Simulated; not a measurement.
Reaction (substitution at a C–O bond): `N#COCF` + `OCO` → `N#COCO` + `OCF`

Program: an electronic-structure code. Geometries: PBE0-D4/def2-TZVP. ΔE: electronic, gas phase. CCSD(T)/CBS adds triple-zeta CCSD(T) − MP2 to the extrapolated MP2 energy (def2 sets, frozen cores). This one scheme is used for every species. DFT in def2-TZVPP. B3LYP here is the variant with VWN-RPA as its local correlation; programs differ in this. Each species was taken in one conformer, which may not be the lowest.

```json
{"level": "PBE-D4", "ΔE (kJ/mol)": "-13.6", "difference from CCSD(T)/CBS": "-4.0"}
{"level": "r2SCAN-D4", "ΔE (kJ/mol)": "-14.1", "difference from CCSD(T)/CBS": "-4.5"}
{"level": "B3LYP-D4", "ΔE (kJ/mol)": "-12.6", "difference from CCSD(T)/CBS": "-3.0"}
{"level": "ωB97X-V", "ΔE (kJ/mol)": "-10.9", "difference from CCSD(T)/CBS": "-1.3"}
{"level": "ωB97M-V", "ΔE (kJ/mol)": "-10.9", "difference from CCSD(T)/CBS": "-1.3"}
{"level": "B2PLYP", "ΔE (kJ/mol)": "-11.7", "difference from CCSD(T)/CBS": "-2.1"}
{"level": "PBE", "ΔE (kJ/mol)": "-13.7", "difference from CCSD(T)/CBS": "-4.1"}
{"level": "r2SCAN", "ΔE (kJ/mol)": "-14.0", "difference from CCSD(T)/CBS": "-4.4"}
{"level": "B3LYP", "ΔE (kJ/mol)": "-12.8", "difference from CCSD(T)/CBS": "-3.2"}
{"level": "HF/def2-TZVPP", "ΔE (kJ/mol)": "-10.9", "difference from CCSD(T)/CBS": "-1.3"}
{"level": "MP2/def2-TZVPP", "ΔE (kJ/mol)": "-9.9", "difference from CCSD(T)/CBS": "-0.3"}
{"level": "CCSD/def2-TZVPP", "ΔE (kJ/mol)": "-8.6", "difference from CCSD(T)/CBS": "1.0"}
{"level": "CCSD(T)/def2-TZVPP", "ΔE (kJ/mol)": "-9.2", "difference from CCSD(T)/CBS": "0.4"}
{"level": "HF/def2-QZVPP", "ΔE (kJ/mol)": "-10.9", "difference from CCSD(T)/CBS": "-1.3"}
{"level": "HF/CBS(def2)", "ΔE (kJ/mol)": "-10.9", "difference from CCSD(T)/CBS": "-1.3"}
{"level": "CCSD/CBS(def2)", "ΔE (kJ/mol)": "-9.0", "difference from CCSD(T)/CBS": "0.6"}
{"level": "CCSD(T)/CBS", "ΔE (kJ/mol)": "-9.6", "difference from CCSD(T)/CBS": "0"}
```

Largest T1 diagnostic among the species: 0.014.

CCSD(T)/CBS has its own doubt, a few kJ/mol and more with outer-core shells, so smaller differences from it don't rank the levels.

Wall-clock times of runs on species here (6 to 8 atoms): PBE-D4/def2-TZVPP single point (4 runs), 0.85 to 2.8 s each on 2 threads; B3LYP-D4/def2-TZVPP single point (4 runs), 1.1 to 4 s each on 2 threads; wB97X-V/def2-TZVPP single point (4 runs), 2.6 to 8.5 s each on 2 threads; CCSD(T)/def2-TZVPP single point (4 runs), 7.5 s to 1.9 min each on 2 threads, plus one NVIDIA H100 GPU for one of the runs; MP2/def2-QZVPP single point (2 runs), 4.3 to 22 s each on 2 threads; PBE0-D4/def2-TZVP vibrational analysis (2 runs), 24 s to 2 min each on 2 threads. They ran on AMD EPYC 7R13 or Arm Neoverse V1 (where recorded). Some hosts and some GPUs were shared, so the times are rough. The program was a development build.
